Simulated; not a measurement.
Input file:

```yaml
crystal:
  periodic: [false, false, false]
  atoms:
    - { symbol: Si, position_ang: [0.0, 0.0, 0.0] }
    - { symbol: H, position_ang: [0.9994, 0.0, 1.3254] }
    - { symbol: H, position_ang: [1.5827, 0.0, 0.5009] }
    - { symbol: H, position_ang: [-0.6877, 1.1914, -0.4862] }
    - { symbol: H, position_ang: [-0.6877, -1.1914, -0.4862] }
basis:
  gaussian: { orbitals: def2-TZVP }
hamiltonian:
  xc: { name: BHLYP }
  dispersion: d4
relax:
  f_tol: 0.15
  max_steps: 25
  restrain:
    - { distance: [1, 2], at: 0.66, k: 30.0 }
    - { distance: [0, 1], at: 2.66, k: 30.0 }
    - { distance: [0, 2], at: 2.66, k: 30.0 }
```

Run as:

```bash
$ dft run input.yaml --threads 1 --pin off --max-ram 2048MiB --backend cpu --events-out ev --progress --plain --runs-dir out
```

Hardware: 1 thread of Arm Neoverse V1, with other jobs on the host.

Q: Roughly how long does this run take, and how much memory?

A: 9.4 s, with a peak of 0.1 GiB, for 10 ionic steps.
